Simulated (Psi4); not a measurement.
# A workflow on CH3Na (SMILES [CH3][Na])

Wanted: a geometry optimisation (HF/cc-pVTZ), then the harmonic vibrations, then the energy (MP2/cc-pVTZ) of CH3Na. 

The results are computed with Psi4 1.11.

### Step 1. Starting point

CH3Na: 5 atoms, total charge 0, spin state singlet. As SMILES, `[CH3][Na]`. The start is not the relaxed shape. The run starts from this shape.

Bond lengths: C1–Na2 2.388 Å, C1–H3 0.993 Å, C1–H4 1.206 Å, C1–H5 1.095 Å. Angles: Na2–C1–H3 112.2°, Na2–C1–H4 104.2°, Na2–C1–H5 111.2°, H3–C1–H4 111.3°, H3–C1–H5 116.9°, H4–C1–H5 99.6°.

### Step 2. A structure relaxation at HF/cc-pVTZ (density fitting) (run 1)

Input file ch3na.in:

```
memory 1600 mb

molecule geom {
  0 1
  C
  Na 1 R2
  H 1 R3 2 A3
  H 1 R4 3 A4 2 D4
  H 1 R5 3 A5 4 D5

  R2 = 2.3881
  R3 = 0.99342
  A3 = 112.23056
  R4 = 1.205944
  A4 = 111.26541
  D4 = -116.37456
  R5 = 1.094523
  A5 = 116.90425
  D5 = -113.49431
  units angstrom
}

set basis cc-pVTZ
set geom_maxiter 60

E, wfn = opt('hf', return_wfn=True)
print_variables()
```

Run with:

```sh
$ psi4 -n 1 ch3na.in ch3na.out
```

ch3na.out:

```text
Psi4 1.11 release

gradient() will perform analytic gradient computation.

   => Loading Basis Set <=

    Name: CC-PVTZ
    Role: ORBITAL
    Keyword: BASIS

         ---------------------------------------------------------
                                   SCF
                              RHF Reference
                        1 Threads,   1525 MiB Core
         ---------------------------------------------------------

  ==> Geometry <==

    Molecular point group: c1
    Full point group: C1

[... 272 lines left out ...]
	   Step    Total Energy     Delta E     Max Force     RMS Force      Max Disp      RMS Disp   ~
[... 562 lines left out ...]
   @DF-RHF iter   8:  -201.43532265374770   -2.92175e-11   5.08840e-09 DIIS
[... 558 lines left out ...]
	Measures of convergence in internal coordinates in au.
[... 538 lines left out ...]
    Final Occupation by Irrep:
[... 627 lines left out ...]
  "SCF TOTAL ENERGY"         =>    -201.435677703019
[... 2 lines left out ...]
  Array Variable Map:
  ----------------------------------------------------------------------------
  "CURRENT DIPOLE"           =>      -0.004483267031 ... 2.684152829166 1 by 3
  "CURRENT GRADIENT"         =>       0.000162525061 ... 0.000099603198 5 by 3
  "HF TOTAL GRADIENT"        =>       0.000162525061 ... 0.000099603198 5 by 3
  "SCF DIPOLE"               =>      -0.004483267031 ... 2.684152829166 1 by 3
  "SCF TOTAL ENERGIES"       =>    -201.435754793085 ... -201.435677703019 1 by 7
  "SCF TOTAL GRADIENT"       =>       0.000162525061 ... 0.000099603198 5 by 3

    Psi4 run time: 0:00:22.95

[set-up sections that repeat, and orbital energies of the middle runs, are left out above]
```

Standard output:

```text
Optimizer: Optimization complete!
```

Wall time 24 s (1 thread of Intel Xeon 6975P-C (Granite Rapids), shared host); peak memory 0.52 GiB.

Step by step:

```csv
step,energy from the first frame kept (eV),largest force (eV/Å)
0,0.0000,6.6363
1,-0.3850,1.3864
2,-0.4160,0.4078
3,-0.4234,0.2577
4,-0.4268,0.1331
5,-0.4312,0.0619
6,-0.4324,0.0771
7,-0.4328,0.0689
8,-0.4330,0.0397
9,-0.4331,0.0191
10,-0.4331,0.0115
```

After the run. Bond lengths: C1–Na2 2.342 Å, C1–H3 1.089 Å, C1–H4 1.089 Å, C1–H5 1.089 Å. Angles: Na2–C1–H3 111.4°, Na2–C1–H4 111.3°, Na2–C1–H5 110.8°, H3–C1–H4 107.8°, H3–C1–H5 107.7°, H4–C1–H5 107.7°.

### Step 3. The harmonic vibrations at HF/cc-pVTZ (density fitting) (run 2)

Input file ch3na.inp:

```
memory 1600 mb

molecule {
  0 1
  C     -0.001319    -0.117795    -0.224473
  Na     1.026186     0.499968     1.786814
  H      0.038157    -1.195347    -0.375693
  H     -1.047826     0.182194    -0.243189
  H      0.493449     0.354019    -1.072139
}

set basis cc-pVTZ
set reference rhf
set t 600.0
set rotational_symmetry_number 3

e_tot, wfn = frequency('scf', return_wfn=True)
```

Run with:

```sh
$ psi4 ch3na.inp ch3na.out -n 1
```

ch3na.out:

```text
Psi4 1.11 release

gradient() will perform analytic gradient computation.

   => Loading Basis Set <=

    Name: CC-PVTZ
    Role: ORBITAL
    Keyword: BASIS

         ---------------------------------------------------------
                                   SCF
                              RHF Reference
                        1 Threads,   1525 MiB Core
         ---------------------------------------------------------

  ==> Geometry <==

    Molecular point group: c1
    Full point group: C1

[... 94 lines left out ...]
                           Total Energy        Delta E     RMS |[F,P]|
[... 12 lines left out ...]
  Energy and wave function converged.
[... 238 lines left out ...]
   @DF-RHF iter   1:  -201.26984535570293   -5.23889e-01   4.96388e-03 ADIIS/DIIS
[... 37 lines left out ...]
  @DF-RHF Final Energy:  -201.43567770311333
[... 227 lines left out ...]
    Translational S                         40.309 [cal/(mol K)]      168.653 [J/(mol K)]       0.06423671 [mEh/K] (mol. weight = 38.0132 [u], P = 101325.00 [Pa])
[... 58 lines left out ...]
    Psi4 run time: 0:00:24.41
```

On the terminal:

```text
Warning: used thermodynamics relations inappropriate for low-frequency modes: ['396.4134' '430.1721' '430.6314']
```

Run time: 26 s. Hardware: 1 thread of Intel Xeon 6975P-C (Granite Rapids), shared host; peak memory 0.59 GiB.

### Step 4. A single-point energy at MP2/cc-pVTZ (density fitting, density fitting for correlation) (run 3)

Input file job.in:

```
memory 1600 MB

molecule {
  0 1
  C     -0.00249255    -0.22260029    -0.42419249
  Na     1.93921049     0.94480259     3.37658910
  H      0.07210628    -2.25887845    -0.70995688
  H     -1.98010417     0.34429676    -0.45956061
  H      0.93248347     0.66899895    -2.02604908
  units au
  symmetry c1
}

set {
  basis cc-pVTZ
  freeze_core true
}

E, wfn = energy('mp2', return_wfn=True)
```

Run with:

```sh
$ psi4 -n 1 job.in job.out
```

job.out:

```text
Psi4 1.11 release

    SCF Algorithm Type (re)set to DF.

   => Loading Basis Set <=

    Name: CC-PVTZ
    Role: ORBITAL
    Keyword: BASIS

         ---------------------------------------------------------
                                   SCF
                              RHF Reference
                        1 Threads,   1525 MiB Core
         ---------------------------------------------------------

  ==> Geometry <==

    Molecular point group: c1
    Full point group: C1

[... 98 lines left out ...]
   @DF-RHF iter   2:  -201.37907153843275   -1.09226e-01   3.00790e-03 DIIS/ADIIS
[... 6 lines left out ...]
   @DF-RHF iter   9:  -201.43567770309429   -1.29376e-09   3.42450e-08 DIIS
[... 35 lines left out ...]
    Two-Electron Energy =                 110.4169517156202147
[... 63 lines left out ...]
	 Same-Spin Energy          =      -0.0426781659563914 [Eh]
[... 11 lines left out ...]
	 SCS Total Energy          =    -201.6496527274872506 [Eh]
[... 2 lines left out ...]
	total time  =          0 seconds =       0.00 minutes

    Psi4 run time: 0:00:01.73
```

It took 2.6 s on 1 thread of Intel Xeon 6975P-C (Granite Rapids), shared host; peak memory 0.46 GiB.

### Step 5. Summary of results

| quantity | value |
| --- | --- |
| run 1, HF/cc-pVTZ: total energy at the end | -201.43568 Eh |
| run 1, HF/cc-pVTZ: dipole moment | 6.82 D |
| run 1, HF/cc-pVTZ: HOMO energy | -6.76 eV |
| run 1, HF/cc-pVTZ: LUMO energy | -0.02 eV |
| run 1, HF/cc-pVTZ: HOMO–LUMO gap | 6.74 eV |
| run 2, HF/cc-pVTZ: lowest harmonic wavenumber | 396 cm⁻¹ |
| run 2, HF/cc-pVTZ: highest harmonic wavenumber | 3153 cm⁻¹ |
| run 2, HF/cc-pVTZ: zero-point energy | 89.0 kJ/mol |
| run 2, HF/cc-pVTZ: ideal-gas entropy at 600 K (symmetry number 3 as used) | 68.1 cal/(mol K) |
| run 3, MP2/cc-pVTZ: total energy | -201.64481 Eh |
| run 3, MP2/cc-pVTZ: HOMO energy (Hartree–Fock orbitals) | -6.76 eV |
| run 3, MP2/cc-pVTZ: LUMO energy (Hartree–Fock orbitals) | -0.02 eV |
| run 3, MP2/cc-pVTZ: HOMO–LUMO gap (Hartree–Fock orbitals) | 6.74 eV |
| run 3, MP2/cc-pVTZ: correlation energy (6 core orbitals frozen) | -209.1 mEh |

In words: The optimisation (run 1, HF/cc-pVTZ) took 11 steps and changed the energy by -0.433 eV. All 9 modes are real, so the shape is a minimum at this level.
